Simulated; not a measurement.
in.yaml

```yaml
crystal:
  periodic: [false, false, false]
  atoms:
    - {symbol: Si, position_ang: [-0.085001, 0.000000, 0.494288]}
    - {symbol: B, position_ang: [0.088473, -0.000001, -1.451856]}
    - {symbol: H, position_ang: [0.709774, -1.206838, 0.899706]}
    - {symbol: H, position_ang: [0.709775, 1.206839, 0.899704]}
basis:
  gaussian: {orbitals: cc-pVDZ}
magnetization: {spin_polarized: true, initial_magnetization: 1}
correlation: {method: ccsdt_q, electrons: outside_noble_gas}
```

```sh
$ dft run in.yaml --threads 1 --pin off --events-out ev --progress --plain --max-ram 2393MiB
```

Output:

```
801 factors; integrals over basis functions are off by at most 1.6e-7 eV
mean field evaluation 1: about -8559.4136 eV, gradient 8.7e0 eV
mean field evaluation 2: about -8559.4377 eV, gradient 8.7e0 eV
mean field evaluation 4: about -8560.6211 eV, gradient 1.9e0 eV
mean field evaluation 8: about -8560.8517 eV, gradient 9.1e-1 eV
mean field evaluation 16: about -8561.0618 eV, gradient 2.1e-2 eV
mean field evaluation 32: about -8561.0618 eV, gradient 6.7e-6 eV
mean field evaluation 64: about -8561.0618 eV, gradient 4.0e-5 eV
mean field evaluation 96: about -8555.7760 eV, gradient 1.2e1 eV
mean field evaluation 128: about -8561.0618 eV, gradient 9.9e-3 eV
mean field evaluation 160: about -8561.0264 eV, gradient 7.7e-1 eV
...
cycle  19  -5.18840253 eV  change   -5.9e-5 eV  update   6.7e-5
cycle  20  -5.18838350 eV  change    1.9e-5 eV  update   3.6e-5
cycle  21  -5.18834015 eV  change    4.3e-5 eV  update   2.1e-5
cycle  22  -5.18831994 eV  change    2.0e-5 eV  update   1.3e-5
cycle  23  -5.18831175 eV  change    8.2e-6 eV  update   7.0e-6
cycle  24  -5.18831197 eV  change   -2.2e-7 eV  update   4.2e-6
cycle  25  -5.18831217 eV  change   -2.0e-7 eV  update   2.6e-6
cycle  26  -5.18831090 eV  change    1.3e-6 eV  update   1.7e-6
cycle  27  -5.18830966 eV  change    1.2e-6 eV  update   1.1e-6
cycle  28  -5.18830936 eV  change    3.0e-7 eV  update   8.0e-7
perturbative correction -0.02314850 eV, -0.0008506916 hartree
Total energy: -8566.27328227 eV, -314.8047366950 hartree
```

For the same geometry and basis RCCSDT(Q) lies 4.7 meV higher.

Ran on 1 thread of Intel Xeon 6975P-C, shared host: 27 s wall, 0.27 GiB peak host memory.
